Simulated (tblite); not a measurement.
Compound: C₅H₅O (charge +1).
SMILES with atom numbers: `[cH:1]1[cH:2][cH:3][o+:4][cH:5][cH:6]1` (hydrogens: H7 on C1; H8 on C2; H9 on C3; H10 on C5; H11 on C6)

The geometry is computed with GFN2-xTB (gas phase).

(1) Give the optimised bond lengths and angles.

Answers

(1) 
```json
{"bond": "C1–C2, C1–C6", "length (Å)": "1.395"}
{"bond": "C2–C3, C5–C6", "length (Å)": "1.380"}
{"bond": "C3–O4, O4–C5", "length (Å)": "1.308"}
{"bond": "C1–H7", "length (Å)": "1.080"}
{"bond": "C2–H8, C6–H11", "length (Å)": "1.079"}
{"bond": "C3–H9, C5–H10", "length (Å)": "1.084"}
```

Bonds in one row agree within 0.01 Å and their mean is given. A selection of angles:
```json
{"angle": "C2–C1–C6", "degrees": "118.9"}
{"angle": "C2–C1–H7", "degrees": "120.5"}
{"angle": "C1–C2–C3", "degrees": "118.0"}
{"angle": "C1–C2–H8", "degrees": "121.6"}
{"angle": "C3–C2–H8", "degrees": "120.4"}
{"angle": "C2–C3–O4", "degrees": "121.8"}
{"angle": "C2–C3–H9", "degrees": "124.0"}
{"angle": "O4–C3–H9", "degrees": "114.1"}
{"angle": "C3–O4–C5", "degrees": "121.4"}
```

C1 (aromatic CH carbon) is planar (angles 120.5°, 120.5° and 118.9°, sum 360.0°, 0.00 Å off the plane of its three neighbours). The 6-membered ring C1–C2–C3–O4–C5–C6 has internal angles of 118.0° to 121.8° (sum 720°, against 720° for a flat polygon); it is planar, 0.00 Å rms from its mean plane, widest ring torsion 0°. The 6 heavy atoms lie in one plane (0.000 Å rms). C2 (aromatic CH carbon) is planar (angles 121.6°, 120.4° and 118.0°, sum 360.0°, 0.00 Å off the plane of its three neighbours). C3 (aromatic CH next to a ring oxygen) is planar (angles 124.0°, 121.8° and 114.1°, sum 360.0°, 0.00 Å off the plane of its three neighbours). O4 (ring oxygen) is bent (angle 121.4°).

Point group: C2v (every atom within 0.08 Å of its image). Its GFN2-xTB frequencies are all real (lowest 339 cm⁻¹).

The run took under 0.1 s wall on an Arm Neoverse V2 with one thread (shared host). That covers the optimisation of the geometry.
